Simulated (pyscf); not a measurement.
A first-order saddle from PySCF, ωB97X-D3(BJ)/def2-SVP:

```xyz
15

N      0.2192     1.9599     0.9858
Ti     0.2749    -0.0565     0.2885
N     -0.1447    -0.9186     1.8451
Cl    -0.4325    -1.4154    -1.3330
Cl     2.5075    -0.2254     0.4863
H     -0.9648     1.3655     0.7038
H      0.4571     2.1078     1.9613
H     -1.0672    -1.2698     2.0924
H      0.5606    -1.1703     2.5345
O      0.5742     1.4402    -1.3704
Si     0.9379     2.7566    -0.3554
H      0.8640     1.2421    -2.2658
H     -1.5024     0.6142     0.3388
H      0.2452     3.9712    -0.8648
H      2.3958     3.0240    -0.2602
```
Charge 0, spin multiplicity 1.

Surface: singlet, charge 0. Lowest wavenumbers (cm⁻¹): 1281i, 40, 92, 111, 139.

Question: What reaction is this the transition state of?

Answer: H₂N–Ti(Cl)(Cl)–NH–SiH₂–OH + H₂ ⇌ H₂N–SiH₂–OH + H₂N–TiH(Cl)–Cl, a four-centre exchange read from left to right: N–Ti, H–H broken and H–N, H–Ti formed. At ωB97M-D3(BJ)/def2-TZVP it lies +29.0 kcal/mol from the left side and +8.1 kcal/mol from the right (each side as separated species at their lowest minima found). On the reactant side the descent ends in a loose complex of H₂ with the titanium amide, whose own O–Ti contact is kept (not fully relaxed), 1.1 kcal/mol under the separated species and 30.2 kcal/mol under the saddle at ωB97X-D3(BJ)/def2-TZVP. On the product side the descent ends in an adduct with a N–Ti, O–Ti, Si–Ti contact, 24.3 kcal/mol under the separated species and 25.4 kcal/mol under the saddle at ωB97X-D3(BJ)/def2-TZVP. What is counted as broken (N–Ti) persists as a longer contact in the product adduct; parting that adduct is a step of its own. At the saddle there is also a short H–Ti contact that neither side keeps. H₂N–Ti(Cl)(Cl)–NH–SiH₂–OH is closed into a four-membered ring by a dative O–Ti contact; the short Si–Ti distance follows from the ring and is no dative bond. One saddle was located; it need not be the lowest between these sides.
